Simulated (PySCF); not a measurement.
Gas-phase reaction: 3 CO₂ + 4 H + C₃H₈ = 3 CH₃COOH

Computed with PySCF and rigid-rotor harmonic-oscillator thermochemistry at 1 bar. Table values come from the NASA 1993 polynomials. † marks an energy on the PBE0/def2-TZVP geometry and frequencies; other levels use their own. MP2 and CCSD(T) freeze the core. 6-31G* has spherical d functions here. Open shells (unrestricted): H (multiplicity 2); the rest are closed-shell singlets. B3LYP is the form with VWN-RPA correlation. For this reaction the table lies outside the span of B3LYP, CCSD(T), M06-2X, MP2, PBE0, r2SCAN, ωB97M-V, ωB97X-V in their largest bases here; which side is off was not settled. MP2 isn't extrapolated to the basis-set limit. CCSD(T) isn't extrapolated to the basis-set limit.

```
level              ΔH°(298 K), kJ
-----------------  --------------
table                      -883.5
B3LYP/6-31G*                    …
BLYP/def2-TZVP†                 …
CCSD(T)/def2-SVP†               …
M06-2X/def2-TZVP†          -875.4
MP2/def2-TZVPP†                 …
PBE/def2-TZVP†             -809.4
PBE0/def2-QZVP†            -861.5
PBE0/def2-SVP†             -856.9
PBE0/def2-TZVP             -847.6
```

Some entries are withheld; supply them.


- B3LYP/6-31G*, ΔH°(298 K), kJ: -837.5
- BLYP/def2-TZVP†, ΔH°(298 K), kJ: -781.8
- CCSD(T)/def2-SVP†, ΔH°(298 K), kJ: -780.4
- MP2/def2-TZVPP†, ΔH°(298 K), kJ: -784.6
